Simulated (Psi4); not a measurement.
**SiH4OF− (SMILES [SiH3-].OF) at B3LYP/3-21G (density fitting, counterpoise (cp, nocp), fragments set)**

Aim: the interaction energy of SiH4OF−. The job is set up through a Python script.

The calculation is run with Psi4 1.11.

5 further runs of the same task are left out: 5 set aside as unsound or not needed. Runs told in other sessions of the task aren't counted.

### 1 The molecule

SiH4OF− has 7 atoms, charge -1, and is taken as a singlet. As SMILES, `[SiH3-].OF`.

Bond lengths: O5–F6 1.386 Å, Si1–H2 1.546 Å, Si1–H3 1.546 Å, Si1–H4 1.546 Å, O5–H7 0.971 Å. Angles: F6–O5–H7 102.3°, H2–Si1–H3 94.1°, H2–Si1–H4 94.1°, H3–Si1–H4 94.1°.

### 2 The interaction energy at B3LYP/3-21G (density fitting, counterpoise (cp, nocp), fragments set)

File run.py:

```python
import psi4

psi4.set_memory('1600 MB')
psi4.set_num_threads(1)
psi4.set_output_file('run.log', False)

geom = psi4.geometry("""
-1 1
Si     0.539700    -0.050720    -0.300900
H      0.426600     0.622270     1.085900
H     -0.298500    -1.283720     0.106800
H     -0.667800     0.712180    -0.891800
--
0 1
O     -4.030870    -0.865120     1.380990
F     -2.913740    -1.012990     0.574340
H     -4.533740    -1.673480     1.189540
symmetry c1
no_reorient
no_com
""")

psi4.set_options({
    'reference': 'rks',
})

E, wfn = psi4.energy('b3lyp/3-21G', bsse_type=['cp', 'nocp'], return_wfn=True)
print('E =', round(E, 9))
```

Started as:

```
$ python run.py
```

run.log:

```text
Psi4 1.11 release

   => Loading Basis Set <=

    Name: 3-21G
    Role: ORBITAL
    Keyword: BASIS

         ---------------------------------------------------------
                                   SCF
                              RKS Reference
                        1 Threads,   1525 MiB Core
         ---------------------------------------------------------

  ==> Geometry <==

    Molecular point group: c1
    Full point group: C1

    Geometry (in Bohr), charge = 0, multiplicity = 1:

       Center              X                  Y                   Z               Mass
    ------------   -----------------  -----------------  -----------------  -----------------
         O           -7.617240347324    -1.634839865656     2.609692881996    15.994914619570
         F           -5.506170600792    -1.914273667828     1.085345302895    18.998403162730
         H           -8.567526924033    -3.162418876431     2.247904815277     1.007825032230

  Running in c1 symmetry.

  Rotational constants: A =      4.13033  B =      0.03303  C =      0.03278 [cm^-1]
  Rotational constants: A = 123824.32499  B =    990.24505  C =    982.61388 [MHz]
  Nuclear repulsion =   34.420752646628451

  Charge       = 0
  Multiplicity = 1
  Electrons    = 18
  Nalpha       = 9
  Nbeta        = 9

  ==> Algorithm <==

  SCF Algorithm Type is DF.
  DIIS enabled.
  MOM disabled.
  Fractional occupation disabled.
  Guess Type is SAD.
  Energy threshold   = 1.00e-06
  Density threshold  = 1.00e-06
  Integral threshold = 1.00e-12

  ==> Primary Basis <==

  Basis Set: 3-21G
    Blend: 3-21G
    Number of shells: 12
    Number of basis functions: 20
    Number of Cartesian functions: 20
    Spherical Harmonics?: false
    Max angular momentum: 1

  ==> DFT Potential <==

   => LibXC <=

    Version 7.1.2

   => Composite Functional: B3LYP <=

    B3LYP Hyb-GGA Exchange-Correlation Functional

    Deriv               =              1
    GGA                 =           TRUE
    Meta                =          FALSE

    Exchange Hybrid     =           TRUE
    MP2 Hybrid          =          FALSE

   => Exchange Functionals <=

    0.0800   Slater exchange
    0.7200         Becke 88

   => Exact (HF) Exchange <=

    0.2000               HF

   => Correlation Functionals <=

    0.1900   Vosko, Wilk & Nusair (VWN5_RPA)
    0.8100   Lee, Yang & Parr

   => LibXC Density Thresholds  <==

    XC_HYB_GGA_XC_B3LYP:  1.00E-15

   => Molecular Quadrature <=

    Radial Scheme          =       TREUTLER
    Pruning Scheme         =           NONE
    Nuclear Scheme         =       TREUTLER

    Blocking Scheme        =         OCTREE
    BS radius alpha        =              1
    Pruning alpha          =              1
    Radial Points          =             75
    Spherical Points       =            302
    Total Points           =          65265
    Total Blocks           =            540
    Max Points             =            256
    Max Functions          =             20
    Weights Tolerance      =       1.00E-15

   => Loading Basis Set <=

    Name: (3-21G AUX)
    Role: JKFIT
    Keyword: DF_BASIS_SCF

  ==> Integral Setup <==

  DFHelper Memory: AOs need 0.001 GiB; user supplied 1.084 GiB.
  SCF_SUBTYPE=INCORE selected. In-core MEM_DF algorithm will be used.
  Using in-core AOs.

  ==> MemDFJK: Density-Fitted J/K Matrices <==

    J tasked:                   Yes
    K tasked:                   Yes
    wK tasked:                   No
    Memory [MiB]:              1110
    Algorithm:                 Core
    Schwarz Cutoff:           1E-12
    Mask sparsity (%):       0.5000
    Fitting Condition:        1E-10

   => Auxiliary Basis Set <=

  Basis Set: (3-21G AUX)
    Blend: DEF2-UNIVERSAL-JKFIT
    Number of shells: 56
    Number of basis functions: 206
    Number of Cartesian functions: 206
    Spherical Harmonics?: false
    Max angular momentum: 4

  Cached 100.0% of DFT collocation blocks in 0.034 [GiB].

  Minimum eigenvalue in the overlap matrix is 8.9218691052E-02.
  Reciprocal condition number of the overlap matrix is 3.1468045929E-02.
    Using symmetric orthogonalization.

  ==> Pre-Iterations <==

  SCF Guess: Superposition of Atomic Densities via on-the-fly atomic UHF (no occupation information).

   -------------------------
    Irrep   Nso     Nmo
   -------------------------
     A         20      20
   -------------------------
    Total      20      20
   -------------------------

  ==> Iterations <==

                           Total Energy        Delta E     RMS |[F,P]|

   @DF-RKS iter SAD:  -174.23422515195080   -1.74234e+02   0.00000e+00
   @DF-RKS iter   1:  -174.53660323030016   -3.02378e-01   1.35798e-02 ADIIS/DIIS
   @DF-RKS iter   2:  -174.53561838772617    9.84843e-04   1.47626e-02 ADIIS/DIIS
   @DF-RKS iter   3:  -174.56224657888706   -2.66282e-02   4.71511e-03 ADIIS/DIIS
   @DF-RKS iter   4:  -174.56489995098417   -2.65337e-03   9.24398e-04 ADIIS/DIIS
   @DF-RKS iter   5:  -174.56499804163556   -9.80907e-05   5.27399e-05 DIIS
   @DF-RKS iter   6:  -174.56499840510241   -3.63467e-07   2.00006e-06 DIIS
   @DF-RKS iter   7:  -174.56499840569603   -5.93616e-10   2.50037e-07 DIIS
  Energy and wave function converged.

  ==> Post-Iterations <==

   Electrons on quadrature grid:
      Ntotal   =   17.9999995923 ; deviation = -4.077e-07

    Orbital Energies [Eh]
    ---------------------

    Doubly Occupied:

       1A    -24.574786     2A    -19.116273     3A     -1.242010
       4A     -0.945081     5A     -0.550215     6A     -0.456958
       7A     -0.439379     8A     -0.336458     9A     -0.273711

    Virtual:

[... 11 lines left out ...]
  @DF-RKS Final Energy:  -174.56499840569603
[... 4 lines left out ...]
    One-Electron Energy =                -310.8910411363140724
[... 1 line left out ...]
    DFT Exchange-Correlation Energy =     -15.6287576575425327
[... 1 line left out ...]
    VV10 Nonlocal Energy =                  0.0000000000000000
[... 15 lines left out ...]
 Dipole X            :        118.5295729         -119.0609851           -0.5314122
[... 1 line left out ...]
 Dipole Z            :        -32.9596047           32.8935556           -0.0660491
[... 128 lines left out ...]
                           Total Energy        Delta E     RMS |[F,P]|
[... 2 lines left out ...]
   @DF-RKS iter   1:  -464.18879242179827   -6.45813e-01   1.04346e-02 ADIIS/DIIS
[... 1 line left out ...]
   @DF-RKS iter   3:  -464.29768387923343   -6.35584e-02   2.95497e-03 ADIIS/DIIS
[... 1 line left out ...]
   @DF-RKS iter   5:  -464.30200387715371   -2.12172e-04   1.29174e-04 ADIIS/DIIS
[... 1 line left out ...]
   @DF-RKS iter   7:  -464.30202136099331   -4.61778e-07   2.67160e-06 DIIS
[... 1 line left out ...]
  Energy and wave function converged.
[... 12 lines left out ...]
  @DF-RKS Final Energy:  -464.30202136746198
[... 4 lines left out ...]
    One-Electron Energy =                -827.2749576761958679
[... 1 line left out ...]
    DFT Exchange-Correlation Energy =     -33.4885619857355508
[... 1 line left out ...]
    VV10 Nonlocal Energy =                  0.0000000000000000
[... 15 lines left out ...]
 Dipole X            :        104.4471500         -105.8024776           -1.3553276
[... 1 line left out ...]
 Dipole Z            :        -25.0694562           25.5015139            0.4320577
[... 58 lines left out ...]
   @DF-RKS iter SAD:  -289.30576245281668   -2.89306e+02   0.00000e+00
[... 1 line left out ...]
   @DF-RKS iter   2:  -289.70203633439922   -4.36762e-02   5.58182e-03 ADIIS/DIIS
[... 1 line left out ...]
   @DF-RKS iter   4:  -289.74085843131252   -1.13257e-04   4.74670e-05 DIIS
[... 1 line left out ...]
   @DF-RKS iter   6:  -289.74086190512253   -2.05949e-09   6.66722e-08 DIIS
[... 7 lines left out ...]
    Final Occupation by Irrep:
[... 9 lines left out ...]
    Nuclear Repulsion Energy =             15.0809980151119696
[... 1 line left out ...]
    Two-Electron Energy =                 148.6557277021078960
[... 1 line left out ...]
    Empirical Dispersion Energy =           0.0000000000000000
[... 1 line left out ...]
    Total Energy =                       -289.7408619051225287
[... 1 line left out ...]
Computation Completed

Properties will be evaluated at   0.000000,   0.000000,   0.000000 [a0]

Properties computed using the SCF density matrix

 Multipole Moments:

 ------------------------------------------------------------------------------------
     Multipole            Electronic (a.u.)      Nuclear  (a.u.)        Total (a.u.)
 ------------------------------------------------------------------------------------

 L = 1.  Multiply by 2.5417464519 to convert [e a0] to [Debye]
 Dipole X            :        -14.3243579           13.2585075           -1.0658504
 Dipole Y            :          1.3521434           -1.2459909            0.1061525
 Dipole Z            :          7.9903664           -7.3920417            0.5983248
 Magnitude           :                                                    1.2269058

 ------------------------------------------------------------------------------------

	total time  =          2 seconds =       0.03 minutes

    Psi4 run time: 0:00:01.85

    -----------------------------------------------------------------------
                               Psi4 1.11 release

    h
    h
    h

    -----------------------------------------------------------------------

    Memory:     1.5 GiB
    Threads:    1
                ecpint, einsums, f̶o̶r̶t̶e̶, gauxc, gcp, g̶d̶m̶a̶, geometric, g̶p̶u̶_̶d̶f̶c̶c̶,
                i̶n̶t̶e̶g̶r̶a̶t̶o̶r̶x̶x̶, i̶p̶i̶, libefp, m̶d̶i̶, m̶p̶2̶d̶, m̶r̶c̶c̶, ooo,
                o̶p̶e̶n̶f̶e̶r̶m̶i̶o̶n̶p̶s̶i̶4̶, pcmsolver, p̶s̶i̶4̶f̶o̶c̶k̶c̶i̶, p̶s̶i̶x̶a̶s̶,
                p̶y̶e̶i̶n̶s̶u̶m̶s̶, r̶e̶s̶p̶, s̶i̶m̶i̶n̶t̶, s̶n̶s̶m̶p̶2̶,
                v̶2̶r̶d̶m̶_̶c̶a̶s̶s̶c̶f̶

  ==> Geometry <==

    Molecular point group: c1
    Full point group: C1

    Geometry (in Bohr), charge = 0, multiplicity = 1:

       Center              X                  Y                   Z               Mass
    ------------   -----------------  -----------------  -----------------  -----------------
      Gh(SI)          1.019885189910    -0.095846909083    -0.568618591150    27.976926534650
      Gh(H)           0.806157165120     1.175919876089     2.052053599635     1.007825032230
      Gh(H)          -0.564083248449    -2.425879221773     0.201822750199     1.007825032230
      Gh(H)          -1.261959106581     1.345825152029    -1.685257758683     1.007825032230
         O           -7.617240347324    -1.634839865656     2.609692881996    15.994914619570
         F           -5.506170600792    -1.914273667828     1.085345302895    18.998403162730
         H           -8.567526924033    -3.162418876431     2.247904815277     1.007825032230

  Running in c1 symmetry.

  Rotational constants: A =      1.60271  B =      0.03226  C =      0.03194 [cm^-1]
  Rotational constants: A =  48048.18660  B =    967.11788  C =    957.59135 [MHz]
  Nuclear repulsion =   34.420752646628451

  Charge       = 0
  Multiplicity = 1
  Electrons    = 18
  Nalpha       = 9
  Nbeta        = 9

  ==> Iterations <==

                           Total Energy        Delta E     RMS |[F,P]|

   @DF-RKS iter SAD:  -174.23422419321875   -1.74234e+02   0.00000e+00
   @DF-RKS iter   1:  -174.53952169239926   -3.05297e-01   6.92314e-03 ADIIS/DIIS
   @DF-RKS iter   2:  -174.53805694063090    1.46475e-03   7.60758e-03 ADIIS/DIIS
   @DF-RKS iter   3:  -174.56511828900082   -2.70613e-02   2.38100e-03 ADIIS/DIIS
   @DF-RKS iter   4:  -174.56771152371547   -2.59323e-03   3.96472e-04 ADIIS/DIIS
   @DF-RKS iter   5:  -174.56777968926215   -6.81655e-05   1.93204e-05 DIIS
   @DF-RKS iter   6:  -174.56777987480439   -1.85542e-07   1.00049e-06 DIIS
   @DF-RKS iter   7:  -174.56777987536501   -5.60618e-10   1.25767e-07 DIIS
  Energy and wave function converged.

  ==> Post-Iterations <==

   Electrons on quadrature grid:
      Ntotal   =   17.9999977620 ; deviation = -2.238e-06

    Orbital Energies [Eh]
    ---------------------

    Doubly Occupied:

       1A    -24.579520     2A    -19.119169     3A     -1.245087
       4A     -0.947820     5A     -0.553044     6A     -0.460200
       7A     -0.442309     8A     -0.339493     9A     -0.276492

    Virtual:

      10A      0.005202    11A      0.095822    12A      0.104044
      13A      0.193830    14A      0.196871    15A      0.199234
      16A      0.415048    17A      0.426295    18A      0.569347
[... 6 lines of this table left out ...]
      37A     13.716049    38A     13.719346    39A    102.758668

    Final Occupation by Irrep:
              A
    DOCC [     9 ]
    NA   [     9 ]
    NB   [     9 ]

  @DF-RKS Final Energy:  -174.56777987536501

   => Energetics <=

    Nuclear Repulsion Energy =             34.4207526466284506
    One-Electron Energy =                -310.8431201124311087
    Two-Electron Energy =                 117.4788106604214590
    DFT Exchange-Correlation Energy =     -15.6242230699838061
    Empirical Dispersion Energy =           0.0000000000000000
    VV10 Nonlocal Energy =                  0.0000000000000000
    Total Energy =                       -174.5677798753650052

Computation Completed

Properties will be evaluated at   0.000000,   0.000000,   0.000000 [a0]

Properties computed using the SCF density matrix

 Multipole Moments:

 ------------------------------------------------------------------------------------
     Multipole            Electronic (a.u.)      Nuclear  (a.u.)        Total (a.u.)
 ------------------------------------------------------------------------------------

 L = 1.  Multiply by 2.5417464519 to convert [e a0] to [Debye]
 Dipole X            :        118.4896522         -119.0609851           -0.5713329
 Dipole Y            :         32.8219929          -33.4696008           -0.6476079
 Dipole Z            :        -32.9479410           32.8935556           -0.0543854
 Magnitude           :                                                    0.8653179

 ------------------------------------------------------------------------------------

	total time  =          2 seconds =       0.03 minutes

    Psi4 run time: 0:00:01.98

  //>>>>>>>>>>>>>>>>>>>>>>>>>>>>>>>>>>>//
  //          ManyBody Results         //
  //<<<<<<<<<<<<<<<<<<<<<<<<<<<<<<<<<<<//

   ==> N-Body: Counterpoise Corrected (CP) energies <==

              MC n-Body  Total Energy            Interaction Energy                          N-body Contribution to Interaction Energy
                         [Eh]                    [Eh]                  [kcal/mol]            [Eh]                  [kcal/mol]
              §A  1     -464.305577070189        0.000000000000        0.000000000000        0.000000000000        0.000000000000
     FULL/RTN §A  2     -464.298956657164        0.006620413026        4.154371893840        0.006620413026        4.154371893840

   MC Legend: §A: "(auto)"

   ==> N-Body: Non-Counterpoise Corrected (NoCP) energies <==

              MC n-Body  Total Energy            Interaction Energy                          N-body Contribution to Interaction Energy
                         [Eh]                    [Eh]                  [kcal/mol]            [Eh]                  [kcal/mol]
              §A  1     -464.305577070189        0.000000000000        0.000000000000        0.000000000000        0.000000000000
     FULL/RTN §A  2     -464.302021367462        0.003555702727        2.231237147200        0.003555702727        2.231237147200

   MC Legend: §A: "(auto)"

[set-up sections that repeat, and orbital energies of the middle runs, are left out above]
```

On the terminal:

```text
E = 0.006620413
```

Wall time 12 s (1 thread of AMD EPYC 7B13 (Zen 3), shared host); peak memory 0.34 GiB.

### 3 Summary of results

Level: B3LYP/3-21G (density fitting, counterpoise (cp, nocp), fragments set).

```
          quantity         value
interaction energy  17.38 kJ/mol
```
